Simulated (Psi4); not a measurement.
# SiPH4F (SMILES FP[SiH3]) at M06-2X/def2-SVPD

What is the vertical singlet–triplet gap of SiPH4F at M06-2X/def2-SVPD? 

The results are computed with Psi4 1.11.

## 1. The structure to begin with

SiPH4F: 7 atoms, total charge 0, spin state singlet. As SMILES, `FP[SiH3]`. Geometry: relaxed at GFN2-xTB.

Bond lengths: F1–P2 1.645 Å, P2–Si3 2.261 Å, P2–H4 1.402 Å, Si3–H5 1.462 Å, Si3–H6 1.464 Å, Si3–H7 1.463 Å. Angles: F1–P2–Si3 97.0°, F1–P2–H4 93.3°, Si3–P2–H4 94.6°, P2–Si3–H5 105.2°, P2–Si3–H6 112.6°, P2–Si3–H7 107.2°, H5–Si3–H6 110.5°, H5–Si3–H7 111.3°, H6–Si3–H7 110.0°.

## 2. Energy and forces at M06-2X/def2-SVPD

fh4psi.xyz reads:

```xyz
7
FH4PSi
F     -0.372400    -1.711580     1.302680
P     -0.059070    -1.441710    -0.288990
Si     0.379470     0.769400    -0.112420
H     -1.412400    -1.263380    -0.608610
H      0.410150     1.264290    -1.488000
H     -0.633570     1.482800     0.667230
H      1.687820     0.900200     0.528110
```

job.py reads:

```python
import psi4

psi4.set_memory(1600000000)
psi4.set_num_threads(1)
psi4.core.set_output_file('run.log', False)

with open('fh4psi.xyz') as f:
    atoms = ''.join(f.readlines()[2:])
mol = psi4.geometry('0 1\n' + atoms + 'symmetry c1')

options = {'reference': 'rks', 'puream': True, 'e_convergence': 1e-09, 'd_convergence': 1e-08, 'scf_type': 'pk', 'dft_radial_points': 99, 'dft_spherical_points': 590}
psi4.set_options(options)

E, wfn = psi4.gradient('m06-2x/def2-SVPD', molecule=mol, return_wfn=True)
psi4.oeprop(wfn, 'DIPOLE', 'MAYER_INDICES', 'WIBERG_LOWDIN_INDICES', title='M06-2X')
print('gradient / Eh bohr^-1')
print(E.np.round(6))
print(f'energy = {wfn.energy():.10f} Eh')
for k, v in sorted(psi4.core.scalar_variables().items()):
    print(f'{k:45s} {v:18.10f}')
```

Started as:

```console
$ python job.py
```

run.log:

```text
[...]
  Running in c1 symmetry.
[...]
  Nuclear repulsion =  153.777950530200940
[...]
  Multiplicity = 1
[...]
  Nalpha       = 21
  Nbeta        = 21
[...]
    Number of basis functions: 103
[...]
   @RKS iter   1:  -732.71054408846430   -4.02314e-01   2.92734e-03 DIIS/ADIIS
[...]
   @RKS iter  11:  -732.75045944125122   -4.09273e-12   4.64028e-09 DIIS
[...]
    Orbital Energies [Eh]
    ---------------------
    Doubly Occupied:
       1A    -78.088344     2A    -67.024249     3A    -25.251782
       4A     -6.900626     5A     -5.565889     6A     -5.020036
       7A     -5.016210     8A     -5.014348     9A     -3.878543
      10A     -3.877672    11A     -3.877456    12A     -1.309135
      13A     -0.736526    14A     -0.622210    15A     -0.560310
      16A     -0.539693    17A     -0.522737    18A     -0.431471
      19A     -0.426839    20A     -0.386323    21A     -0.313453
[...]
  @RKS Final Energy:  -732.75045944125122
   => Energetics <=
    Nuclear Repulsion Energy =            153.7779505302009397
    One-Electron Energy =               -1320.6604580977489150
    Two-Electron Energy =                 460.7714886335326696
    DFT Exchange-Correlation Energy =     -26.6394405072360740
    Empirical Dispersion Energy =           0.0000000000000000
    VV10 Nonlocal Energy =                  0.0000000000000000
    Total Energy =                       -732.7504594412512233
[...]
  -Total Gradient:
     Atom            X                  Y                   Z
    ------   -----------------  -----------------  -----------------
       1       -0.002681903846     0.003108486855    -0.009661325874
       2       -0.004545489366     0.005089038012     0.000774224149
       3        0.001927728812     0.003324104356    -0.000591243555
       4        0.008414234532    -0.002978028945     0.007642347981
       5       -0.001232551601    -0.004199314914     0.008425373355
       6        0.005562714794    -0.003201839424    -0.004018681568
       7       -0.007487829997    -0.001422629382    -0.002601862703
[...]
 Multipole Moments:
 ------------------------------------------------------------------------------------
     Multipole            Electronic (a.u.)      Nuclear  (a.u.)        Total (a.u.)
 ------------------------------------------------------------------------------------
 L = 1.  Multiply by 2.5417464519 to convert [e a0] to [Debye]
 Dipole X            :         -0.4524519            0.4216103           -0.0308417
 Dipole Y            :         -5.9401490            6.4320881            0.4919391
 Dipole Z            :          1.6010246           -2.0837314           -0.4827067
 Magnitude           :                                                    0.6898993
[...]
```

The script printed:

```text
gradient / Eh bohr^-1
[[-0.002682  0.003108 -0.009661]
 [-0.004545  0.005089  0.000774]
 [ 0.001928  0.003324 -0.000591]
 [ 0.008414 -0.002978  0.007642]
 [-0.001233 -0.004199  0.008425]
 [ 0.005563 -0.003202 -0.004019]
 [-0.007488 -0.001423 -0.002602]]
energy = -732.7504594413 Eh
CURRENT ENERGY                                   -732.7504594413
CURRENT REFERENCE ENERGY                         -732.7504594413
DD SOLVATION ENERGY                                 0.0000000000
DFT FUNCTIONAL TOTAL ENERGY                      -732.7504594413
DFT TOTAL ENERGY                                 -732.7504594413
DFT VV10 ENERGY                                     0.0000000000
DFT XC ENERGY                                     -26.6394405072
GRID ELECTRONS ALPHA                               20.9999998769
GRID ELECTRONS BETA                                20.9999998769
GRID ELECTRONS TOTAL                               41.9999997539
NUCLEAR REPULSION ENERGY                          153.7779505302
ONE-ELECTRON ENERGY                             -1320.6604580977
PCM POLARIZATION ENERGY                             0.0000000000
PE ENERGY                                           0.0000000000
SCF ITERATION ENERGY                             -732.7504594413
SCF ITERATIONS                                     11.0000000000
SCF TOTAL ENERGY                                 -732.7504594413
TWO-ELECTRON ENERGY                               460.7714886335
XC GRID RADIAL POINTS                              99.0000000000
XC GRID SPHERICAL POINTS                          590.0000000000
XC GRID TOTAL POINTS                           392057.0000000000
```

Wall time 48 s (1 thread of Intel Xeon Platinum 8375C at 2.90GHz (Ice Lake), shared host); peak memory 0.73 GiB.

## 3. The triplet: the energy at UM06-2X/def2-SVPD

input.inp reads:

```
memory 1600 mb

molecule molecule1 {
  0 3
  F
  P 1 R2
  Si 2 R3 1 A3
  H 2 R4 1 A4 3 D4
  H 3 R5 2 A5 4 D5
  H 3 R6 5 A6 2 D6
  H 3 R7 5 A7 6 D7

  R2 = 1.644512
  R3 = 2.261084
  A3 = 96.99879
  R4 = 1.401949
  A4 = 93.30253
  D4 = -95.07518
  R5 = 1.462217
  A5 = 105.16365
  D5 = -74.42142
  R6 = 1.463914
  A6 = 110.52449
  D6 = -121.74888
  R7 = 1.462589
  A7 = 111.28192
  D7 = -122.54579
  symmetry c1
}

set basis def2-SVPD
set reference uks
set puream true
set e_convergence 1e-09
set d_convergence 1e-08
set scf_type pk
set dft_radial_points 99
set dft_spherical_points 590
set maxiter 200

e, wfn = energy("m06-2x", return_wfn=True)
oeprop(wfn, "QUADRUPOLE", "MULLIKEN_CHARGES", "MAYER_INDICES", title="M06-2X")
```

Started as:

```console
$ psi4 input.inp input.out -n 1
```

input.out:

```text
[...]
  Running in c1 symmetry.
[...]
  Nuclear repulsion =  153.777947279422250
[...]
  Multiplicity = 3
[...]
  Nalpha       = 22
  Nbeta        = 20
[...]
    Number of basis functions: 103
[...]
   @UKS iter   1:  -732.54203240931088   -2.33803e-01   3.35531e-03 ADIIS/DIIS
[...]
   @UKS iter  16:  -732.60258687570490   -7.38964e-12   4.57514e-09 DIIS
[...]
   @S^2 Observed:                2.005359889E+00
[...]
    Orbital Energies [Eh]
    ---------------------
    Alpha Occupied:
       1A    -78.126674     2A    -67.044621     3A    -25.244367
       4A     -6.930294     5A     -5.582976     6A     -5.054447
       7A     -5.050668     8A     -5.046144     9A     -3.897424
      10A     -3.894411    11A     -3.894020    12A     -1.314322
      13A     -0.758957    14A     -0.633982    15A     -0.572957
      16A     -0.546023    17A     -0.535099    18A     -0.443414
      19A     -0.431921    20A     -0.402707    21A     -0.364460
      22A     -0.166861
    Alpha Virtual:
      23A      0.011147    24A      0.031317    25A      0.050836
[...]
  @UKS Final Energy:  -732.60258687570490
   => Energetics <=
    Nuclear Repulsion Energy =            153.7779472794222499
    One-Electron Energy =               -1320.0251755482718181
    Two-Electron Energy =                 460.2691217268473451
    DFT Exchange-Correlation Energy =     -26.6244803337026852
    Empirical Dispersion Energy =           0.0000000000000000
    VV10 Nonlocal Energy =                  0.0000000000000000
    Total Energy =                       -732.6025868757049011
[...]
 Multipole Moments:
 ------------------------------------------------------------------------------------
     Multipole            Electronic (a.u.)      Nuclear  (a.u.)        Total (a.u.)
 ------------------------------------------------------------------------------------
 L = 1.  Multiply by 2.5417464519 to convert [e a0] to [Debye]
 Dipole X            :          1.0974583           -1.2297627           -0.1323044
 Dipole Y            :          5.5428040           -5.8685627           -0.3257587
 Dipole Z            :         -2.6139335            3.1526341            0.5387006
 Magnitude           :                                                    0.6432896
 L = 2.  Multiply by 1.3450342976 to convert [e a0^2] to [Debye ang]
 Quadrupole XX       :        -41.8029866           17.0973834          -24.7056032
 Quadrupole XY       :          5.2299387           -5.0128196            0.2171192
[...]
  Mulliken Charges: (a.u.)
   Center  Symbol    Alpha    Beta     Spin     Total
       1     F     4.80921  4.70569  0.10352 -0.51489
       2     P     8.19184  6.58763  1.60421  0.22053
       3    SI     7.37771  7.15517  0.22254 -0.53287
       4     H     0.41418  0.40036  0.01382  0.18545
       5     H     0.39820  0.37274  0.02546  0.22905
       6     H     0.40810  0.37688  0.03122  0.21502
       7     H     0.40076  0.40153 -0.00077  0.19771
   Total alpha = 22.00000, Total beta = 20.00000, Total charge =  0.00000
  Mayer Bond Indices:
[...]
```

It took 84 s on 1 thread of Intel Xeon Platinum 8375C at 2.90GHz (Ice Lake), shared host; peak memory 0.72 GiB.

## 4. Results

At M06-2X/def2-SVPD:

| quantity | value |
| --- | --- |
| singlet: total energy | -732.75046 Eh |
| singlet: dipole moment | 1.75 D |
| singlet: HOMO energy | -8.53 eV |
| singlet: LUMO energy | -0.24 eV |
| singlet: HOMO–LUMO gap | 8.29 eV |
| singlet: largest force on an atom | 0.604 eV/Å |
| triplet: total energy | -732.60259 Eh |
| triplet: dipole moment | 1.64 D |
| triplet: HOMO energy (highest over α and β) | -4.54 eV |
| triplet: LUMO energy (lowest over α and β) | -4.13 eV |
| triplet: ⟨S²⟩ | 2.005 |
| vertical energy of the triplet above the singlet | 4.024 eV |

At this shape the triplet lies 4.02 eV (93 kcal/mol) above the singlet. The largest force (singlet) is 0.60 eV/Å: the shape isn't a stationary point for this species at this level. Mulliken charges (triplet) run from -0.53 on Si3 to +0.23 on H5; in a basis this large or diffuse they mean little.
